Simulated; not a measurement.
We consider wurtzite ZnSe (metastable phase), described by PBEsol (plane waves, PAW).

Run with plane-wave cutoff 520 eV, 12×12×6 k mesh (along the axes of the cell as run), Fermi–Dirac smearing 0.01 eV, scalar-relativistic PAW data made under PBE.

Shape and atoms are relaxed at each volume.

Pressure at four volumes; x = ln(V/22.362 Å³). One pressure is withheld.

| V (Å³/atom) | x | P (GPa) |
|---|---|---|
| 21.467 | -0.0408 | 2.90 |
| 22.362 | 0.0000 | 0.00 |
| 22.809 | 0.0198 | -1.22 |
| 23.256 | 0.0392 | ? |

Task: Pass a parabola P(x) through the three rows shown, estimate the bulk modulus and its pressure derivative near zero pressure, and predict the withheld pressure.

Result: Slopes between the rows: (0.00 − (2.90))/(0.0000 − (-0.0408)) = -71.08 and (-1.22 − (0.00))/(0.0198 − (0.0000)) = -61.62 GPa. Their difference over the span 0.0606 is c = 9.46/0.0606 = 156.1 GPa, so P(x) = 2.90 + (-71.08)(x − (-0.0408)) + 156.1 (x − (-0.0408))(x − (0.0000)). At the middle row B = −dP/dx = −[-71.08 + 156.1 × 0.0408] = 64.7 GPa, and B′ = dB/dP = 2c/B = 4.8. At x = 0.0392 the parabola gives -2.30 GPa; the run gives -2.32 GPa. The Birch–Murnaghan fit to the energies at all volumes has B0 = 64.7 GPa and B′ = 4.5.
